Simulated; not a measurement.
Born–Oppenheimer molecular dynamics of CH₅B (7 atoms, charge 0, multiplicity 1). It goes on from the last frame of an earlier run, with new velocities.

Computed with RKS PBE-D4/def2-SVP.

| Property | Result |
| --- | --- |
| ensemble | NVE (velocity Verlet) |
| time step | 0.5 fs |
| steps asked | 150 |
| starting velocities drawn for | 700 K |
| seed | 963376 |

Frames 5 fs apart, positions in Å.

Velocities at 5.0 fs (Å/ps):

```
B 5.84 1.31 -3.48
C -3.46 -1.43 1.53
H -17.97 33.56 2.93
H 2.10 26.66 22.68
H -15.72 -22.34 -20.73
H -6.69 -23.89 1.60
H 16.81 -11.01 12.59
```

```xyz
7
Properties=species:S:1:pos:R:3 time_fs=5.0 energy_less_start_eV=0.153 T=465
B -0.249 -0.873 0.046
C 0.133 0.637 0.002
H 0.415 -1.558 0.904
H -1.185 -1.209 -0.765
H 0.539 1.072 0.949
H 1.016 0.824 -0.700
H -0.568 1.449 -0.318
7
Properties=species:S:1:pos:R:3 time_fs=10.0 energy_less_start_eV=0.189 T=410
B -0.225 -0.857 0.029
C 0.123 0.635 0.006
H 0.293 -1.446 0.865
H -1.128 -1.152 -0.618
H 0.532 0.965 0.972
H 0.974 0.668 -0.690
H -0.589 1.396 -0.327
7
Properties=species:S:1:pos:R:3 time_fs=15.0 energy_less_start_eV=0.177 T=428
B -0.218 -0.815 0.022
C 0.123 0.645 0.016
H 0.300 -1.592 0.902
H -1.193 -1.312 -0.634
H 0.581 0.899 1.031
H 1.003 0.541 -0.729
H -0.679 1.327 -0.410
7
Properties=species:S:1:pos:R:3 time_fs=20.0 energy_less_start_eV=0.103 T=543
B -0.243 -0.817 0.035
C 0.136 0.666 0.024
H 0.309 -1.661 0.762
H -1.095 -1.422 -0.648
H 0.583 0.943 0.951
H 0.958 0.522 -0.697
H -0.635 1.246 -0.438
7
Properties=species:S:1:pos:R:3 time_fs=25.0 energy_less_start_eV=0.122 T=514
B -0.279 -0.853 0.058
C 0.145 0.665 0.024
H 0.375 -1.651 0.618
H -0.971 -1.398 -0.709
H 0.617 1.143 0.979
H 0.994 0.572 -0.735
H -0.627 1.361 -0.469
7
Properties=species:S:1:pos:R:3 time_fs=30.0 energy_less_start_eV=0.333 T=189
B -0.291 -0.875 0.074
C 0.146 0.668 0.026
H 0.517 -1.705 0.668
H -1.051 -1.347 -0.879
H 0.552 1.236 0.826
H 0.989 0.630 -0.723
H -0.501 1.411 -0.410
7
Properties=species:S:1:pos:R:3 time_fs=35.0 energy_less_start_eV=0.149 T=471
B -0.273 -0.894 0.065
C 0.138 0.661 0.020
H 0.424 -1.619 0.690
H -1.054 -1.199 -0.784
H 0.604 1.262 0.903
H 0.985 0.622 -0.701
H -0.545 1.448 -0.456
7
Properties=species:S:1:pos:R:3 time_fs=40.0 energy_less_start_eV=-0.020 T=732
B -0.237 -0.866 0.045
C 0.126 0.668 0.023
H 0.315 -1.650 0.804
H -1.155 -1.164 -0.686
H 0.594 1.066 0.908
H 1.021 0.566 -0.716
H -0.596 1.311 -0.479
7
Properties=species:S:1:pos:R:3 time_fs=45.0 energy_less_start_eV=0.277 T=275
B -0.211 -0.817 0.034
C 0.129 0.653 0.012
H 0.232 -1.695 0.870
H -1.244 -1.242 -0.641
H 0.588 0.938 1.009
H 0.962 0.544 -0.674
H -0.684 1.235 -0.484
7
Properties=species:S:1:pos:R:3 time_fs=50.0 energy_less_start_eV=0.230 T=347
B -0.229 -0.811 0.038
C 0.137 0.635 0.010
H 0.185 -1.589 0.767
H -1.093 -1.280 -0.557
H 0.507 0.939 0.996
H 1.034 0.608 -0.744
H -0.680 1.255 -0.403
7
Properties=species:S:1:pos:R:3 time_fs=55.0 energy_less_start_eV=0.023 T=666
B -0.266 -0.827 0.051
C 0.160 0.632 -0.004
H 0.356 -1.627 0.836
H -1.115 -1.377 -0.708
H 0.474 1.053 0.982
H 0.981 0.746 -0.691
H -0.617 1.353 -0.322
7
Properties=species:S:1:pos:R:3 time_fs=60.0 energy_less_start_eV=0.139 T=486
B -0.298 -0.881 0.065
C 0.168 0.655 -0.004
H 0.429 -1.575 0.821
H -1.089 -1.385 -0.790
H 0.529 1.105 0.963
H 1.049 0.880 -0.717
H -0.586 1.426 -0.339
```

Of the whole run (75 fs, mean temperature of the second half 474 K): The conserved energy stayed within 0.39 meV per atom of its start (net change -0.018 meV per atom), so the integration is sound. A run of 0.075 ps of so small a system gives no equilibrium averages.

Run time: 4 min on 1 thread of AMD EPYC (Zen 3) (shared host), peak memory 0.099 GiB.
